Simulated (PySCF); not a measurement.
Identify the unknown among the candidates.

All candidates are C5H6O.

* Polarisability: 65.3 au [CAM-B3LYP/def2-SVPD]
* UV, strongest line: among the 8 lowest singlet transitions: S3 at 5.60 eV (221 nm, f = 0.489) [TDDFT CAM-B3LYP/def2-SVPD]
* XPS: C1s 290.7 (×2), C1s 290.8 (×2), C1s 293.0, O1s 537.0 eV [ΔSCF SCAN, pcX-2 on the ionised atom, pcseg-1 elsewhere, spin-free X2C]
* UV, first state: lowest singlet excitation: 3.41 eV (364 nm, f = 0.000) [TDDFT CAM-B3LYP/def2-SVPD]
* Rotational structure: rotational constants A, B, C: 10.360, 2.312, 1.890 GHz [GFN2-xTB]
* Dipole: 2.64 D [CAM-B3LYP/def2-SVPD]
* Triplet: lowest triplet excitation (Tamm–Dancoff): 2.98 eV [TDA CAM-B3LYP/def2-SVPD]

Gas-phase values; electronic properties from PySCF, density fitting. Levels stand in brackets. One conformer (not necessarily the lowest) at the GFN2-xTB geometry, without solvent, vibrations or thermal averaging.

Problem. Which candidate is it?
A. `O=C1C=CCC1`
B. `C=CC(=O)C=C`
C. `C=C/C=C/C=O`

Solution. B. It is `C=CC(=O)C=C`. Numbering: `[CH2:1]=[CH:2][C:3](=[O:4])[CH:5]=[CH2:6]`. Its formula, C5H6O, gives 3 degrees of unsaturation: 0 rings and 3 π bonds in the structure found. The core levels belong to: C1s 290.7 eV, terminal =CH2 carbon [C1/C6]; C1s 290.8 eV, alkene CH carbon [C2/C5]; C1s 293.0 eV, ketone carbonyl carbon [C3]; O1s 537.0 eV, ketone oxygen [O4]. S1 is mainly HOMO→LUMO (weight 0.96); the largest Löwdin shares of the orbital it empties are 0.63 on the ketone oxygen, 0.12 on the ketone carbonyl carbon and 0.09 on each of 2 atoms of one kind (alkene CH carbon), of the orbital it fills 0.20 on the ketone carbonyl carbon, 0.17 on the ketone oxygen and 0.16 on each of 2 atoms of one kind (terminal =CH2 carbon). The optimised geometry has point group C2v and is an asymmetric top.

The others, at the same levels:
- `C=C/C=C/C=O` fails: its computed lowest singlet excitation is 3.69 eV (336 nm, f = 0.000) (against 3.41 eV), strongest line among the 8 lowest singlet transitions is S2 at 5.18 eV (239 nm, f = 0.866) (against S3 at 5.60 eV) and static isotropic polarisability is 75.0 au (against 65.3 au).
- `O=C1C=CCC1` fails: its computed lowest singlet excitation is 4.01 eV (309 nm, f = 0.000) (against 3.41 eV), lowest triplet excitation (Tamm–Dancoff) is 3.55 eV (against 2.98 eV) and strongest line among the 8 lowest singlet transitions is S2 at 6.26 eV (198 nm, f = 0.327) (against S3 at 5.60 eV).

Each candidate is one conformer, not necessarily the lowest. Dipoles, sizes and rotational constants follow the conformer. The torsions of the flexible species, by atom-mapped SMILES:
- `[CH2:1]=[CH:2][C:3](=[O:4])[CH:5]=[CH2:6]`: C1–C2–C3–O4 0°, C2–C3–C5–C6 180°
- `[CH2:1]=[CH:2]/[CH:3]=[CH:4]/[CH:5]=[O:6]`: C1–C2–C3–C4 180°, C3–C4–C5–O6 180°

Run times: 4 timed runs behind this (inputs of 12 atoms) took 19 to 29 s of wall time each, on one thread (processor not recorded).
